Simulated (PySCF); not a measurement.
Species: CHF₃O.
SMILES: `OC(F)(F)F`

Method used: TDDFT B3LYP/def2-SVPD, vertical, gas phase, core orbitals frozen in the response (PySCF 2.14.0, density-fitted response routines). Geometry: PBE0-D3(BJ)/def2-SVP; no solvent, vibrations or thermal averaging. Torsions of this conformer, `[OH:1][C:2]([F:3])([F:4])[F:5]`: H–O1–C2–F3 58°.

Computed states:

```json
{"state": "S1", "E (eV)": "8.83", "f": "0.017"}
{"state": "S2", "E (eV)": "10.25", "f": "0.020"}
{"state": "S3", "E (eV)": "10.62", "f": "0.0003"}
{"state": "S4", "E (eV)": "10.71", "f": "0.0014"}
{"state": "S5", "E (eV)": "11.33", "f": "0.017"}
{"state": "S6", "E (eV)": "11.37", "f": "0.027"}
{"state": "S7", "E (eV)": "11.38", "f": "0.015"}
{"state": "S8", "E (eV)": "11.52", "f": "0.0001"}
{"state": "S9", "E (eV)": "11.95", "f": "0.011"}
{"state": "S10", "E (eV)": "12.02", "f": "0.026"}
```

Each state is given a Gaussian of 0.25 eV full width at half maximum, with ε(max) = 2.175×10⁸ f / Δν̃ (Δν̃ the width in cm⁻¹). The cross-section is σ = 3.8235×10⁻²¹ ε cm², given in Mb (10⁻¹⁸ cm²). The width is an assumption, not a result. The curve ends short of the highest state used, and states not computed would add to its high-energy end.

Problem. Give the broadened spectrum and its maxima.

Solution. 
E (eV), σ (Mb) and a bar:
```
     8.45       0.01 
     8.55       0.23 
     8.66       2.02 ###
     8.76       5.71 ########
     8.86       6.66 #########
     8.96       3.20 ####
     9.07       0.51 #
     9.17       0.04 
     9.27       0.00 
     9.37       0.00 
     9.48       0.00 
     9.58       0.00 
     9.68       0.00 
     9.78       0.00 
     9.88       0.02 
     9.99       0.38 #
    10.09       2.53 ###
    10.19       6.90 #########
    10.29       7.74 ###########
    10.40       3.17 ####
    10.50       0.69 #
    10.60       0.49 #
    10.70       0.65 #
    10.81       0.37 #
    10.91       0.09 
    11.01       0.13 
    11.11       1.55 ##
    11.22       9.93 ##############
    11.32      22.03 ##############################
    11.42      20.80 ############################
```

Maxima: 140 nm (8.83 eV), ε about 1800, made up of S1 (100%); 121 nm (10.25 eV), ε about 2200, made up of S2 (100%); 116 nm (10.69 eV), ε about 170, made up of S3 (14%) and S4 (86%); 109 nm (11.36 eV), ε about 6200, made up of S5 (28%), S6 (46%) and S7 (26%) (ε in L mol⁻¹ cm⁻¹; maxima over ε = 5, shares over 10%).

Problem. Coming from long wavelengths, where does ε first pass 100 L mol⁻¹ cm⁻¹?

Solution. At about 145 nm (8.57 eV), 0.25 eV below S1.

Problem. What would ε be at 11.36 eV, the highest of these maxima, with half the width (0.125 eV)?

Solution. About 11800 L mol⁻¹ cm⁻¹ against 6240, a factor of about 1.9; a lone state at its own centre would give exactly 2.

The vertical ionisation energy (ΔSCF) is 13.68 eV, 1.66 eV above S10.

The TDDFT B3LYP/def2-SVPD run behind this (6 atoms in its input) took 24 s on one thread of Arm Neoverse N1, with a peak memory of 0.52 GiB. The host was shared with other jobs, which can slow a run.
